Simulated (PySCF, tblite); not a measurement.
# C₄H₇N: changes of charge, electronic excitations, EPR parameters, part 2 of 4

tblite 0.8.0 and PySCF 2.14.0. Atoms count from 0. Earlier steps stand in the parts before.

### Step 11. Harmonic vibrations (C4H7N+ (doublet), CC(C)C#[N+]): PBE0-D3(BJ)/def2-SVP

Job settings and geometry (Å):

```
{"job": {"xc": "PBE0", "basis": "def2-SVP", "d3": "d3bj", "grid": 2, "kind": "hessian"}, "charge": 1, "multiplicity": 2}
C      1.058700    -0.900449     0.183073
C      0.103381     0.243463    -0.089735
C     -1.374432    -0.044127    -0.261543
C      0.450535     1.506947     0.445793
N      0.761543     2.589557     0.816499
H      0.819625    -1.285707     1.197552
H      0.892781    -1.719592    -0.529653
H      2.114326    -0.596709     0.182683
H      0.423948     0.597951    -1.168657
H     -1.958634     0.836998    -0.559651
H     -1.527006    -0.866776    -0.973226
H     -1.754207    -0.381864     0.726653
```

The log of the run:

```text
coarse grid: 9752 points
cycle   1  E = -210.4809305507  dE =  7.562e-01  |g| = 3.028e-01  |ddm| = 2.460e+00
cycle   2  E = -210.3633861044  dE =  1.175e-01  |g| = 6.017e-01  |ddm| = 9.751e-01
cycle   3  E = -210.5317772598  dE = -1.684e-01  |g| = 9.488e-02  |ddm| = 5.161e-01
cycle   4  E = -210.5354475868  dE = -3.670e-03  |g| = 5.141e-02  |ddm| = 1.424e-01
cycle   5  E = -210.5369991458  dE = -1.552e-03  |g| = 1.184e-02  |ddm| = 6.579e-02
cycle   6  E = -210.5371315724  dE = -1.324e-04  |g| = 8.106e-03  |ddm| = 2.571e-02
cycle   7  E = -210.5372023737  dE = -7.080e-05  |g| = 2.501e-03  |ddm| = 1.412e-02
cycle   8  E = -210.5372188011  dE = -1.643e-05  |g| = 1.177e-03  |ddm| = 8.965e-03
cycle   9  E = -210.5372216730  dE = -2.872e-06  |g| = 4.697e-04  |ddm| = 3.645e-03
final grid: 93432 points
cycle  10  E = -210.5656635217  dE = -1.889e-05  |g| = 3.654e-03  |ddm| = 1.519e-02
cycle  11  E = -210.5656628524  dE =  6.693e-07  |g| = 3.920e-03  |ddm| = 7.234e-03
cycle  12  E = -210.5656705030  dE = -7.651e-06  |g| = 8.821e-04  |ddm| = 4.110e-03
cycle  13  E = -210.5656709654  dE = -4.624e-07  |g| = 2.906e-04  |ddm| = 1.153e-03
cycle  14  E = -210.5656710208  dE = -5.542e-08  |g| = 1.550e-04  |ddm| = 3.297e-04
cycle  15  E = -210.5656710614  dE = -4.063e-08  |g| = 6.411e-05  |ddm| = 3.376e-04
cycle  16  E = -210.5656710776  dE = -1.618e-08  |g| = 2.694e-05  |ddm| = 3.084e-04
cycle  17  E = -210.5656710795  dE = -1.912e-09  |g| = 1.055e-05  |ddm| = 1.182e-04
cycle  18  E = -210.5656710797  dE = -2.015e-10  |g| = 4.609e-06  |ddm| = 3.343e-05
cycle  19  E = -210.5656710798  dE = -5.696e-11  |g| = 2.872e-06  |ddm| = 1.636e-05
converged SCF energy = -210.5656710798

mode    cm-1
  1     164.4
  2     172.0
  3     184.1
  4     254.3
  5     345.5
  6     487.5
  7     530.9
  8     599.5
  9     623.4
 10     766.8
 11     866.0
 12     957.9
 13     968.8
 14    1029.0
 15    1149.1
 16    1257.4
 17    1308.9
 18    1326.7
 19    1339.3
 20    1391.1
 21    1433.2
 22    1459.1
 23    2109.8
 24    2397.4
 25    2967.1
 26    2996.1
 27    3135.3
 28    3139.3
 29    3200.8
 30    3203.7
ZPE 249.807  H(298)-E 269.578  G(298)-E 171.208 kJ/mol  S 329.93 J/(mol K)
```

Run time: 4.2 min. Hardware: 1 thread of Arm Neoverse V2, shared host; peak memory 1.7 GiB.

Zero-point energy 249.81 kJ/mol (xTB gave 250.01).

### Step 12. Single point (C₄H₇N): wB97X-D3(BJ)/ma-def2-TZVP

Geometry: PBE0-D3(BJ)/def2-SVP, that of another charge or spin state.

Settings changed since step 11:

```diff
@@ -1,2 +1,2 @@
-{"job": {"xc": "PBE0", "basis": "def2-SVP", "d3": "d3bj", "grid": 2, "kind": "hessian"}, "charge": 1, "multiplicity": 2}
+{"job": {"kind": "sp", "xc": "wB97X", "basis": "ma-def2-TZVP", "d3": "d3bj", "grid": 2}, "charge": 0, "multiplicity": 1}
 C      1.058700    -0.900449     0.183073
```

The log of the run:

```text
coarse grid: 9752 points
cycle   1  E = -211.4793843711  dE =  5.789e-01  |g| = 5.253e-01  |ddm| = 2.472e+00
cycle   2  E = -211.4060178514  dE =  7.337e-02  |g| = 8.479e-01  |ddm| = 9.822e-01
cycle   3  E = -211.5531518099  dE = -1.471e-01  |g| = 3.853e-02  |ddm| = 4.864e-01
cycle   4  E = -211.5536210836  dE = -4.693e-04  |g| = 1.605e-02  |ddm| = 9.617e-02
cycle   5  E = -211.5536871880  dE = -6.610e-05  |g| = 3.998e-03  |ddm| = 2.368e-02
cycle   6  E = -211.5536926184  dE = -5.430e-06  |g| = 1.172e-03  |ddm| = 9.624e-03
final grid: 93432 points
cycle   7  E = -211.5375275498  dE = -4.099e-05  |g| = 2.534e-03  |ddm| = 7.458e-02
cycle   8  E = -211.5375282729  dE = -7.231e-07  |g| = 2.083e-03  |ddm| = 5.880e-03
cycle   9  E = -211.5375290953  dE = -8.224e-07  |g| = 7.476e-04  |ddm| = 1.685e-03
cycle  10  E = -211.5375291998  dE = -1.045e-07  |g| = 2.901e-04  |ddm| = 6.396e-04
cycle  11  E = -211.5375292192  dE = -1.937e-08  |g| = 2.929e-05  |ddm| = 3.496e-04
cycle  12  E = -211.5375292198  dE = -5.883e-10  |g| = 1.362e-05  |ddm| = 9.347e-05
converged SCF energy = -211.5375292198
```

Run time: 8.1 s. Hardware: 1 thread of Arm Neoverse V2, shared host.

### Step 13. Single point (C4H7N+ (doublet), CC(C)C#[N+]): wB97X-D3(BJ)/ma-def2-TZVP

Geometry: PBE0-D3(BJ)/def2-SVP.

Settings changed since step 12:

```diff
@@ -1,2 +1,2 @@
-{"job": {"kind": "sp", "xc": "wB97X", "basis": "ma-def2-TZVP", "d3": "d3bj", "grid": 2}, "charge": 0, "multiplicity": 1}
+{"job": {"kind": "sp", "xc": "wB97X", "basis": "ma-def2-TZVP", "d3": "d3bj", "grid": 2}, "charge": 1, "multiplicity": 2}
 C      1.058700    -0.900449     0.183073
```

The log of the run:

```text
final grid: 93432 points
cycle   1  E = -211.1241315610  dE = -2.793e-02  |g| = 1.691e-01  |ddm| = 4.957e-01
cycle   2  E = -211.1271699212  dE = -3.038e-03  |g| = 1.555e-01  |ddm| = 2.652e-01
cycle   3  E = -211.1371038777  dE = -9.934e-03  |g| = 3.943e-02  |ddm| = 1.214e-01
cycle   4  E = -211.1378911447  dE = -7.873e-04  |g| = 8.548e-03  |ddm| = 2.664e-02
cycle   5  E = -211.1381044975  dE = -2.134e-04  |g| = 5.126e-03  |ddm| = 2.317e-02
cycle   6  E = -211.1381765887  dE = -7.209e-05  |g| = 2.349e-03  |ddm| = 1.181e-02
cycle   7  E = -211.1382026533  dE = -2.606e-05  |g| = 1.438e-03  |ddm| = 8.478e-03
cycle   8  E = -211.1382097751  dE = -7.122e-06  |g| = 7.344e-04  |ddm| = 4.367e-03
cycle   9  E = -211.1382126919  dE = -2.917e-06  |g| = 3.691e-04  |ddm| = 3.296e-03
cycle  10  E = -211.1382131299  dE = -4.380e-07  |g| = 1.279e-04  |ddm| = 1.450e-03
cycle  11  E = -211.1382131851  dE = -5.521e-08  |g| = 5.273e-05  |ddm| = 5.104e-04
cycle  12  E = -211.1382131935  dE = -8.446e-09  |g| = 3.109e-05  |ddm| = 1.549e-04
converged SCF energy = -211.1382131935
```

It took 20 s on 1 thread of Arm Neoverse V2, shared host; peak memory 0.81 GiB.

### Step 14. Single point (C4H7N): wB97X-D3(BJ)/ma-def2-TZVP in tetrahydrofuran

Geometry: PBE0-D3(BJ)/def2-SVP.

Job settings and geometry (Å):

```
{"job": {"kind": "sp", "xc": "wB97X", "basis": "ma-def2-TZVP", "d3": "d3bj", "grid": 2, "solvent": "tetrahydrofuran"}, "charge": 0, "multiplicity": 1}
C      1.026228    -0.853670     0.251593
C      0.142538     0.233001    -0.364263
C     -1.348994    -0.041212    -0.161806
C      0.499935     1.549695     0.170958
N      0.776878     2.583567     0.611875
H      0.861753    -0.919721     1.337560
H      0.781374    -1.829594    -0.193183
H      2.092673    -0.651312     0.078761
H      0.347136     0.279861    -1.448234
H     -1.968477     0.742187    -0.620807
H     -1.615811    -1.006248    -0.617580
H     -1.594099    -0.087604     0.909899
```

The log of the run:

```text
final grid: 93432 points
cycle   1  E = -211.5693531987  dE = -8.835e-04  |g| = 4.802e-02  |ddm| = 1.549e-01
cycle   2  E = -211.5690823256  dE =  2.709e-04  |g| = 6.208e-02  |ddm| = 1.003e-01
cycle   3  E = -211.5698517386  dE = -7.694e-04  |g| = 4.675e-03  |ddm| = 3.287e-02
cycle   4  E = -211.5698621670  dE = -1.043e-05  |g| = 9.187e-04  |ddm| = 2.895e-02
cycle   5  E = -211.5698625622  dE = -3.952e-07  |g| = 2.033e-04  |ddm| = 6.264e-03
cycle   6  E = -211.5698625786  dE = -1.641e-08  |g| = 5.785e-05  |ddm| = 1.170e-03
cycle   7  E = -211.5698625800  dE = -1.337e-09  |g| = 1.416e-05  |ddm| = 3.045e-04
converged SCF energy = -211.5698625800
```

Run time: 7.7 s. Hardware: 1 thread of Arm Neoverse V2, shared host; peak memory 0.8 GiB.

### Step 15. Single point (C₄H₇N+ (doublet), CC(C)C#[N+]): wB97X-D3(BJ)/ma-def2-TZVP in tetrahydrofuran

Geometry: PBE0-D3(BJ)/def2-SVP.

Job settings and geometry (Å):

```
{"job": {"kind": "sp", "xc": "wB97X", "basis": "ma-def2-TZVP", "d3": "d3bj", "grid": 2, "solvent": "tetrahydrofuran"}, "charge": 1, "multiplicity": 2}
C      1.058700    -0.900449     0.183073
C      0.103381     0.243463    -0.089735
C     -1.374432    -0.044127    -0.261543
C      0.450535     1.506947     0.445793
N      0.761543     2.589557     0.816499
H      0.819625    -1.285707     1.197552
H      0.892781    -1.719592    -0.529653
H      2.114326    -0.596709     0.182683
H      0.423948     0.597951    -1.168657
H     -1.958634     0.836998    -0.559651
H     -1.527006    -0.866776    -0.973226
H     -1.754207    -0.381864     0.726653
```

The log of the run:

```text
final grid: 93432 points
cycle   1  E = -211.2253162353  dE = -1.132e-03  |g| = 3.652e-02  |ddm| = 2.326e-01
cycle   2  E = -211.2251508138  dE =  1.654e-04  |g| = 4.372e-02  |ddm| = 8.272e-02
cycle   3  E = -211.2259837197  dE = -8.329e-04  |g| = 4.439e-03  |ddm| = 2.421e-02
cycle   4  E = -211.2260347133  dE = -5.099e-05  |g| = 2.956e-03  |ddm| = 1.941e-02
cycle   5  E = -211.2260592262  dE = -2.451e-05  |g| = 1.767e-03  |ddm| = 8.048e-03
cycle   6  E = -211.2260849751  dE = -2.575e-05  |g| = 1.196e-03  |ddm| = 9.153e-03
cycle   7  E = -211.2260947462  dE = -9.771e-06  |g| = 3.260e-04  |ddm| = 7.528e-03
cycle   8  E = -211.2260953557  dE = -6.094e-07  |g| = 1.685e-04  |ddm| = 1.631e-03
cycle   9  E = -211.2260954885  dE = -1.328e-07  |g| = 6.557e-05  |ddm| = 9.141e-04
cycle  10  E = -211.2260955005  dE = -1.201e-08  |g| = 3.255e-05  |ddm| = 2.056e-04
cycle  11  E = -211.2260955041  dE = -3.568e-09  |g| = 1.731e-05  |ddm| = 1.153e-04
converged SCF energy = -211.2260955041
```

Wall time 17 s (1 thread of Arm Neoverse V2, shared host); peak memory 0.8 GiB.

### Step 16. Changes of charge: wB97X-D3(BJ)/ma-def2-TZVP

This step combines the energies above: geometries from PBE0-D3(BJ)/def2-SVP, zero-point and thermal terms from PBE0-D3(BJ)/def2-SVP.

Job settings and geometry (Å):

```
{"job": {"kind": "rx", "dirs": [1], "geom": {"xc": "PBE0", "basis": "def2-SVP", "d3": "d3bj", "grid": 1}, "hess": 1, "level": {"xc": "wB97X", "basis": "ma-def2-TZVP", "d3": "d3bj", "solvents": ["tetrahydrofuran"]}}, "charge": 0, "multiplicity": 1}
C      1.026228    -0.853670     0.251593
C      0.142538     0.233001    -0.364263
C     -1.348994    -0.041212    -0.161806
C      0.499935     1.549695     0.170958
N      0.776878     2.583567     0.611875
H      0.861753    -0.919721     1.337560
H      0.781374    -1.829594    -0.193183
H      2.092673    -0.651312     0.078761
H      0.347136     0.279861    -1.448234
H     -1.968477     0.742187    -0.620807
H     -1.615811    -1.006248    -0.617580
H     -1.594099    -0.087604     0.909899
```

Output (the driver's rows laid out field by field):

```text
ionisation and electron attachment, wB97X-D3(BJ)/ma-def2-TZVP // PBE0-D3(BJ)/def2-SVP

row 1
  change                  oxidation
  charge                  1
  multiplicity            2
  vertical_ev             11.7831
  vertical_s2             0.76
  formula                 C4H7N
  smiles                  CC(C)C#[N+]
  kept                    yes
  pieces                  1
  point_group             Cs
  adiabatic_electronic_ev 11.5066
  adiabatic_ev            11.298
  free_energy_ev          11.2643
  s2                      0.769
  bonds_moved             1 8 1.104 1.18; 1 3 1.466 1.416; 3 4 1.158 1.186; 0 1 1.53 1.515
  spin_on                 4 N 0.556; 8 H 0.174; 1 C 0.146
  charge_moved            4 N 0.295; 3 C 0.178; 8 H 0.159
  vertical_back_ev        10.8659
  relaxation_parent_ev    0.6407
  relaxation_ion_ev       0.2765
  reorganisation_ev       0.9172
  solution                solvent tetrahydrofuran, absolute_potential_v 9.112, solvation_parent_kj -23.08, solvation_ion_kj -230.73
```

Wall time 8.8 min (1 thread of Arm Neoverse V2, shared host); peak memory 0.8 GiB.

Energy taken up on oxidation, or given off on reduction (eV; adiabatic with zero-point energy):

| change | product | vertical | adiabatic | free energy | reorganisation | ⟨S²⟩ |
| --- | --- | --- | --- | --- | --- | --- |
| oxidation (multiplicity 2) | CC(C)C#[N+] | 11.78 | 11.30 | 11.26 | 0.92 | 0.77 |

On oxidation to multiplicity 2 charge changes most on N4 (+0.29 e), C3 (+0.18 e), H8 (+0.16 e); the spin sits on N4 (0.56), H8 (0.17), C1 (0.15); the bond C1–H8 goes from 1.104 to 1.180 Å; the absolute potential is 9.11 V in tetrahydrofuran.

### Step 17. Electronic excitations: TDDFT CAM-B3LYP/def2-SVPD

Settings changed since step 16:

```diff
@@ -1,2 +1,2 @@
-{"job": {"kind": "rx", "dirs": [1], "geom": {"xc": "PBE0", "basis": "def2-SVP", "d3": "d3bj", "grid": 1}, "hess": 1, "level": {"xc": "wB97X", "basis": "ma-def2-TZVP", "d3": "d3bj", "solvents": ["tetrahydrofuran"]}}, "charge": 0, "multiplicity": 1}
+{"job": {"kind": "uv", "xc": "CAM-B3LYP", "basis": "def2-SVPD", "nstates": 6, "ntriplets": 0}, "charge": 0, "multiplicity": 1}
 C      1.026228    -0.853670     0.251593
```

Level: TDDFT CAM-B3LYP/def2-SVPD, vertical, gas phase, core orbitals frozen in the response.

The log of the run:

```text
coarse grid: 9752 points
cycle   1  E = -211.0164684058  dE =  4.385e-01  |g| = 4.661e-01  |ddm| = 4.552e+00
cycle   2  E = -210.9246008766  dE =  9.187e-02  |g| = 8.354e-01  |ddm| = 1.392e+00
cycle   3  E = -211.0732603164  dE = -1.487e-01  |g| = 5.337e-02  |ddm| = 9.048e-01
cycle   4  E = -211.0738094962  dE = -5.492e-04  |g| = 3.117e-02  |ddm| = 1.299e-01
cycle   5  E = -211.0740459158  dE = -2.364e-04  |g| = 3.135e-03  |ddm| = 5.206e-02
cycle   6  E = -211.0740486864  dE = -2.771e-06  |g| = 1.123e-03  |ddm| = 9.048e-03
final grid: 93432 points
cycle   7  E = -211.1148146114  dE = -2.410e-05  |g| = 3.010e-03  |ddm| = 5.434e-02
cycle   8  E = -211.1148146197  dE = -8.287e-09  |g| = 3.114e-03  |ddm| = 9.174e-03
cycle   9  E = -211.1148168872  dE = -2.268e-06  |g| = 7.740e-04  |ddm| = 4.047e-03
cycle  10  E = -211.1148170043  dE = -1.171e-07  |g| = 2.363e-04  |ddm| = 9.271e-04
cycle  11  E = -211.1148170158  dE = -1.149e-08  |g| = 2.139e-05  |ddm| = 3.801e-04
cycle  12  E = -211.1148170159  dE = -1.232e-10  |g| = 5.821e-06  |ddm| = 5.642e-05
converged SCF energy = -211.1148170159

Static polarisability (au): isotropic 52.656, principal 44.793 50.619 62.556

Singlet excitations
state   eV       nm        f      main configurations
  1   7.6745    161.6   0.00004   H-1->L+2 0.21, H->L+4 0.20, H->L+1 0.19
  2   8.0008    155.0   0.00722   H->L+1 0.27, H->L+4 0.25, H-1->L+2 0.14
  3   8.0047    154.9   0.00098   H-1->L+1 0.22, H-1->L+4 0.21, H->L+2 0.17
  4   8.7814    141.2   0.03059   H->L 0.66, H->L+2 0.26
  5   8.9153    139.1   0.03932   H-1->L 0.58, H-1->L+2 0.37
  6   9.2922    133.4   0.01150   H-2->L 0.38, H-2->L+2 0.27, H-2->L+5 0.16
```

Wall time 11 s (1 thread of Arm Neoverse V2, shared host); peak memory 0.73 GiB.

Frontier orbitals and where they lie:

| orbital | eV | atoms |
| --- | --- | --- |
| HOMO−3 | -12.11 | C2 24 %, C0 24 %, H9 13 % |
| HOMO−2 | -11.66 | N4 66 %, C3 16 %, C1 6 % |
| HOMO−1 | -10.77 | N4 44 %, C3 33 %, C1 8 % |
| HOMO | -10.69 | N4 41 %, C3 30 %, C1 12 % |
| LUMO | 0.96 | C2 16 %, C0 16 %, C3 11 % |
| LUMO+1 | 1.70 | N4 15 %, C0 13 %, C2 13 % |
| LUMO+2 | 2.03 | C3 32 %, N4 21 %, C1 10 % |

With each of the 6 states as a Gaussian band of 0.4 eV half-width at 1/e, the curve within the window shown has maxima at 139 nm (ε 2,900) L/(mol cm). Beyond the last state computed it falls off for lack of states. The curve at chosen wavelengths:

(nm, ε (L/mol/cm)): (129, 376), (131, 754), (133, 1308), (134, 1639), (136, 2316), (138, 2804), (140, 2883), (142, 2518), (143, 2222), (145, 1564), (147, 1005), (149, 647), (151, 472), (152, 429), (154, 382), (156, 342), (158, 286), (160, 218), (161, 183), (163, 120), (165, 72), (167, 39), (169, 20), (170, 14), (172, 6), (174, 3)

Further results of this job:

| property | computed |
| --- | --- |
| dipole moment (D) | 4.18 |
| polarisability (Å³) | 7.80 |
| HOMO–LUMO gap (eV) | 11.65 |
| −ε(HOMO) (eV) | 10.69 |

### Step 18. EPR parameters (C4H7N+ (doublet), CC(C)C#[N+]): UKS B3LYP, pcH-1 on C H N

Job settings and geometry (Å):

```
{"job": {"kind": "epr", "basis": "pcH-1"}, "charge": 1, "multiplicity": 2}
C      1.058700    -0.900449     0.183073
C      0.103381     0.243463    -0.089735
C     -1.374432    -0.044127    -0.261543
C      0.450535     1.506947     0.445793
N      0.761543     2.589557     0.816499
H      0.819625    -1.285707     1.197552
H      0.892781    -1.719592    -0.529653
H      2.114326    -0.596709     0.182683
H      0.423948     0.597951    -1.168657
H     -1.958634     0.836998    -0.559651
H     -1.527006    -0.866776    -0.973226
H     -1.754207    -0.381864     0.726653
```

With the program's defaults for keys left out, this is: UKS B3LYP, pcH-1 on C H N, non-relativistic, mean-field spin-orbit, GIAO.

The log of the run:

```text
UKS, coarse grid
  cycle   1  E = -210.93260966  |g| = 3.18e-01
  cycle   2  E = -210.79811177  |g| = 6.47e-01
  cycle   3  E = -210.98206760  |g| = 1.25e-01
  cycle   4  E = -210.98708526  |g| = 6.75e-02
  cycle   5  E = -210.98951278  |g| = 1.89e-02
  cycle   6  E = -210.98975542  |g| = 8.13e-03
  cycle   7  E = -210.98980682  |g| = 2.73e-03
  cycle   8  E = -210.98981903  |g| = 1.41e-03
  cycle   9  E = -210.98982136  |g| = 4.02e-04
UKS, final grid
  cycle   1  E = -210.98980671  |g| = 3.30e-04
  cycle   2  E = -210.98980674  |g| = 5.21e-04
  cycle   3  E = -210.98980686  |g| = 1.92e-04
  cycle   4  E = -210.98980689  |g| = 1.04e-04
  cycle   5  E = -210.98980692  |g| = 5.33e-05
  cycle   6  E = -210.98980692  |g| = 8.67e-06
E = -210.98980692 Eh   <S^2> = 0.7609 (exact 0.7500)
g shifts (ppm)      1          2          3
  rmc          -169       -169       -169
  gc              4         15         24
  oz_so         111       2399      10721
  total         -54       2244      10575
hyperfine (MHz)  atom isotope    a_iso     a_fc   dipolar eigenvalues
    0   13C      -1.63      -1.63     -6.80     -6.71     13.51
    1   13C       6.76       6.76    -17.50    -17.09     34.59
    2   13C      -1.52      -1.52     -6.84     -6.76     13.60
    3   13C     -11.53     -11.53    -16.68     -1.21     17.89
    4   14N       9.13       9.13    -23.45    -19.67     43.12
    5    1H     148.62     148.62     -4.81     -2.71      7.52
    6    1H       5.21       5.21     -4.18     -2.32      6.50
    7    1H      11.34      11.34     -3.71     -2.20      5.91
    8    1H     542.10     542.10    -12.33    -11.56     23.89
    9    1H      11.03      11.03     -3.72     -2.19      5.91
   10    1H       5.27       5.27     -4.21     -2.33      6.54
   11    1H     149.09     149.09     -4.83     -2.73      7.56
```

It took 20 s on 1 thread of Arm Neoverse V2, shared host.

Principal g values 2.00227, 2.00456, 2.01289; g(iso) = 2.00657, against 2.00232 for a free electron.

Mean a(iso) over the nuclei that a row names, and the largest dipolar term of the row (other rows stand at the frozen geometry):

| nuclei | isotope | a(iso) (MHz) | a(iso) (G, at g = 2.0023) | largest dipolar term (MHz) |
| --- | --- | --- | --- | --- |
| H8 | 1H | 542.1 | 193.4 | 23.9 |
| H5, H6, H7, H9, H10, H11 | 1H | 55.1 | 19.7 | 7.6 |
| C3 | 13C | -11.5 | -4.1 | 17.9 |
| N4 | 14N | 9.1 | 3.3 | 43.1 |
| C1 | 13C | 6.8 | 2.4 | 34.6 |
| C0, C2 | 13C | -1.6 | -0.6 | 13.6 |

Mulliken spin populations:

| atom | value (e) |
| --- | --- |
| C0 | 0.04 |
| C1 | 0.10 |
| C2 | 0.04 |
| C3 | 0.00 |
| N4 | 0.48 |
| H5 | 0.06 |
| H6 | 0.00 |
| H7 | 0.00 |
| H8 | 0.21 |
| H9 | 0.00 |
| H10 | 0.00 |
| H11 | 0.06 |

In first order the couplings over 0.8 MHz of 1H, 14N give 42 distinct lines over 317.9 G, if the averaged nuclei exchange fast.

### Step 19. Spectra of the species

Job settings and geometry (Å):

```
{"job": {"kind": "rx", "dirs": [1], "geom": {"xc": "PBE0", "basis": "def2-SVP", "d3": "d3bj", "grid": 1}, "hess": 1, "level": {"xc": "wB97X", "basis": "ma-def2-TZVP", "d3": "d3bj", "solvents": ["tetrahydrofuran"]}, "spectra": true}, "charge": 0, "multiplicity": 1}
C      1.026228    -0.853670     0.251593
C      0.142538     0.233001    -0.364263
C     -1.348994    -0.041212    -0.161806
C      0.499935     1.549695     0.170958
N      0.776878     2.583567     0.611875
H      0.861753    -0.919721     1.337560
H      0.781374    -1.829594    -0.193183
H      2.092673    -0.651312     0.078761
H      0.347136     0.279861    -1.448234
H     -1.968477     0.742187    -0.620807
H     -1.615811    -1.006248    -0.617580
H     -1.594099    -0.087604     0.909899
```

The log of the run:

```text
uv CC(C)C#N +0: TDDFT CAM-B3LYP/def2-SVPD, vertical, gas phase, core orbitals frozen in the response
epr CC(C)C#[N+] +1: UKS B3LYP, pcH-1 on C H N, non-relativistic, mean-field spin-orbit, GIAO
```

Wall time 31 s (1 thread of Arm Neoverse V2, shared host).

This step only lists the spectra that were run on the species above.

### Step 20. Single point (C4H7N): CAM-B3LYP-D3(BJ)/ma-def2-TZVP

Geometry: PBE0-D3(BJ)/def2-SVP.

Settings changed since step 19:

```diff
@@ -1,2 +1,2 @@
-{"job": {"kind": "rx", "dirs": [1], "geom": {"xc": "PBE0", "basis": "def2-SVP", "d3": "d3bj", "grid": 1}, "hess": 1, "level": {"xc": "wB97X", "basis": "ma-def2-TZVP", "d3": "d3bj", "solvents": ["tetrahydrofuran"]}, "spectra": true}, "charge": 0, "multiplicity": 1}
+{"job": {"kind": "sp", "xc": "CAM-B3LYP", "basis": "ma-def2-TZVP", "d3": "d3bj", "grid": 2, "scf": {"level_shift": 0.3, "max_cycle": 100}}, "charge": 0, "multiplicity": 1}
 C      1.026228    -0.853670     0.251593
```

The log of the run:

```text
final grid: 93432 points
cycle   1  E = -211.2401475420  dE =  5.113e-01  |g| = 6.412e-01  |ddm| = 2.561e+00
cycle   2  E = -211.2636164194  dE = -2.347e-02  |g| = 6.773e-01  |ddm| = 9.153e-01
cycle   3  E = -211.3400349258  dE = -7.642e-02  |g| = 2.052e-01  |ddm| = 2.828e-01
cycle   4  E = -211.3487427683  dE = -8.708e-03  |g| = 4.462e-02  |ddm| = 1.571e-01
cycle   5  E = -211.3492404849  dE = -4.977e-04  |g| = 9.427e-03  |ddm| = 6.771e-02
cycle   6  E = -211.3492737168  dE = -3.323e-05  |g| = 2.190e-03  |ddm| = 3.284e-02
cycle   7  E = -211.3492769517  dE = -3.235e-06  |g| = 8.409e-04  |ddm| = 1.466e-02
cycle   8  E = -211.3492774656  dE = -5.139e-07  |g| = 3.902e-04  |ddm| = 5.133e-03
cycle   9  E = -211.3492775647  dE = -9.907e-08  |g| = 1.609e-04  |ddm| = 1.993e-03
cycle  10  E = -211.3492775821  dE = -1.738e-08  |g| = 6.529e-05  |ddm| = 8.473e-04
cycle  11  E = -211.3492775851  dE = -3.044e-09  |g| = 2.432e-05  |ddm| = 3.834e-04
level shift removed, Fock matrix diagonalised once more
converged SCF energy = -211.3492775851
```

It took 11 s on 1 thread of Arm Neoverse V2, shared host; peak memory 0.81 GiB.

(Part 2 of 4 ends here.)
